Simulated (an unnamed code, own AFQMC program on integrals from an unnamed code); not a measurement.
## Breaking Si3–Cl4 in CH2ClNSi, singlet

```xyz
6

N     0.7192   -2.1966    0.8753
C     0.4158   -1.1527    0.4719
Si   -0.0510    0.5257   -0.1676
Cl   -1.9058    0.3863   -1.0350
H     0.9587    0.9201   -1.1790
H    -0.0949    1.4532    0.9881
```

Products: CH₂NSi (doublet; N–C–SiH2) and Cl (doublet), each relaxed with PBE0/def2-SVP like the molecule; electronic energies without zero-point terms. Determinants: RHF, UHF and UHF in that order.

Basis def2-TZVP. Only valence electrons are correlated. AFQMC by an in-house program on the Cholesky factors that the unnamed code writes for its CCSD(T) run. ph-AFQMC/CISD is guided by a CISD state made of CCSD amplitudes; releasing the constraint for a short imaginary time cuts its bias at the price of noise, slowly where states lie close. Error bars are statistical, one sigma. The errors of all members are added in quadrature.

No full CI on the walks' own integrals is used here. The released AFQMC energy serves as the reference, which it does only where one determinant dominates, the energy is flat over the last release times and near the phaseless one (40 meV or 2 meV an electron, half that with transition metals). On small molecules, where full CI could be run and the noise was under 10 meV, such values lay within 10 meV of it in 19 cases of 20, a flattering rate, since the rule was set on those same cases; what remains of the bias isn't in the error bar. Each member takes its own surest rung, up to full CI.

The best estimate is CCSD(T) at the basis-set limit (CBS: def2-TZVPP and def2-QZVPP, with their diffuse functions for anions and beside diffuse sets, CCSD(T) itself extrapolated) plus the step from CCSD(T) to AFQMC with the constraint released in def2-TZVP. Rows without CBS are in def2-TZVP; B2PLYP and the wave-function rows carry a basis error of their own. Core correlation and relativity beyond core potentials are missing, and ± holds the sampling alone.

Cautions: CH₂ClNSi (singlet): the released value is read at 1.00 1/Eh with a noise of 13 meV, more than in the cases checked (meV from the phaseless value at times in 1/Eh: -17 ± 11 at 0.24, -10 ± 11 at 0.50, -26 ± 13 at 1.00); CH₂NSi (doublet): unrestricted determinant slightly spin contaminated (⟨S²⟩ 0.84 against 0.75), the released value is read at 1.00 1/Eh (meV from the phaseless value at times in 1/Eh: -10 ± 8 at 0.24, -15 ± 8 at 0.50, -14 ± 6 at 1.00).

Best estimate: 111.2 ± 0.3 kcal/mol.

```csv
level,bond energy (kcal/mol),error against the best estimate (kcal/mol)
HF,82.2,-29.0 ± 0.3
MP2,116.3,5.1 ± 0.3
CCSD,104.0,-7.2 ± 0.3
CCSD(T),106.3,-4.9 ± 0.3
ph-AFQMC/CISD,106.1 ± 0.3,-5.1 ± 0.4
released AFQMC,106.3 ± 0.3,-4.9
HF/CBS,82.4,-28.7 ± 0.3
MP2/CBS,121.3,10.1 ± 0.3
CCSD(T)/CBS,111.3,0.1 ± 0.3
PBE,106.5,-4.7 ± 0.3
r2SCAN,106.4,-4.8 ± 0.3
PBE0,106.3,-4.9 ± 0.3
B3LYP,103.2,-8.0 ± 0.3
wB97M-V,111.6,0.4 ± 0.3
B2PLYP,106.3,-4.9 ± 0.3
```

Correlation beyond CCSD(T) changes it by less than twice the noise. Going to the basis-set limit adds 5.0 kcal/mol at CCSD(T). The perturbative (T) step is worth +2.3 kcal/mol. The functionals spread over 8.4 kcal/mol; wB97M-V comes nearest and B3LYP is 8.0 kcal/mol too low.

Best estimates are given only where the step beyond CCSD(T) is under 0.3 eV and no member's determinant is very poor (T1 over 0.05, or 0.07 for open shells, ⟨S²⟩ too high by 0.3, two states mixed), so the hardest cases are missing from such tables.

The functionals ran in a triple-zeta set and keep a basis error of their own, a few kJ/mol for each bond in atomization energies and more for double hybrids, so close places among them and the extrapolated levels can swap.

Each member of a difference takes its own highest rung, so a best estimate needn't equal the limit plus the step of one row. Released energies are given only where the last usable release times agree within the noise; a slower fall can still hide under it.

Run times (inputs of 5 to 6 atoms), on one thread of AMD EPYC 7R13 (Zen 3): PBE/def2-TZVP in the unnamed code (2 runs), 2.6 to 4.8 s each on one thread; B3LYP/def2-TZVP in the unnamed code (2 runs), 3.4 to 6 s each on one thread; CCSD(T)/def2-TZVP in the unnamed code (2 runs), 4.2 to 6 s each on one NVIDIA H100 GPU, with one thread; B2PLYP/def2-TZVP in the unnamed code (2 runs), 4.7 to 9.5 s each on one thread; wB97M-V/def2-TZVP in the unnamed code (2 runs), 10 to 17 s each on one thread. Each time covers all that its run computed. The hosts and some GPUs were shared with other jobs. The unnamed code was a development build.
